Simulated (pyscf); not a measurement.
Elementary routes open to H₂N–B(Cl)–Cl + SiH₄ in the gas phase (singlet surface):
A. H₂N–SiH₃ + Cl–BH–Cl (B–N, H–Si broken; N–Si, B–H formed)
B. H₃Si–NH–B(Cl)–Cl + H₂ (H–N, H–Si broken; N–Si, H–H formed)

Single points on ωB97X-D3(BJ)/def2-SVP structures (PySCF, gas phase).

Question: Rank the routes by free-energy barrier at 600 K, lowest first, for ωB97M-D3(BJ)/def2-TZVP energies (ideal gas, 1 atm, RRHO with modes under 100 cm⁻¹ raised to 100, one conformer, R ln 2 for chiral ones without a mode under 150 cm⁻¹).

Answer: A (1.97 eV), B (3.17 eV)

Route A is the fastest of these, ahead of the next by 1.21 eV. The most stable products are those of B (ΔG = -0.23 eV), whose barrier is 1.21 eV higher: the kinetic and the thermodynamic product differ. At 1200 K A is still the fastest. A: On the product side the descent ends in an adduct with a B–N contact (not fully relaxed), 1.12 eV under the separated species and 1.10 eV under the saddle at ωB97X-D3(BJ)/def2-TZVP. Only these routes are compared; each barrier is that of the saddle found, and lower ones may exist.
